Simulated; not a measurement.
## Volume per atom (Å³) in related cells

A. As (R-3m)
B. Sb (R-3m)
C. Bi (R-3m)

Computed with an electronic-structure code (plane waves, PAW), its PAW set soft_1. Each column's cells are at rest at that level. Cells are local rest points, mostly with their start's symmetry.

```tsv
system	PBE+D3(BJ)	r2SCAN+D4 (own geometry)
A	20.88	22.02
B	29.81	30.87
C	34.56	35.91
```

With PBE+D3(BJ) the value is lowest for A and highest for C. With r2SCAN+D4 (own geometry) the value is lowest for A and highest for C.

The program is an electronic-structure code.
